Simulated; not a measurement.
Input:

Input:
```yaml
crystal:
  periodic: [false, false, false]
  atoms:
    - {symbol: C, position_ang: [0.00439699, 0.00529408, 0.50425813]}
    - {symbol: F, position_ang: [-0.01696785, 1.10243765, -0.30214647]}
    - {symbol: F, position_ang: [0.01189880, -1.10854091, -0.27918568]}
    - {symbol: H, position_ang: [-0.90251824, -0.00024261, 1.11129806]}
    - {symbol: H, position_ang: [0.92175780, 0.02340746, 1.09514257]}
basis:
  gaussian:
    orbitals: def2-TZVP
hamiltonian:
  xc: {name: PBE0}
relax: {f_tol: 0.003, max_steps: 100}
```

Task: Which total energy does the run end on?

Result: -238.85441 Eh (PBE0/def2-TZVP). The basis has 105 functions.
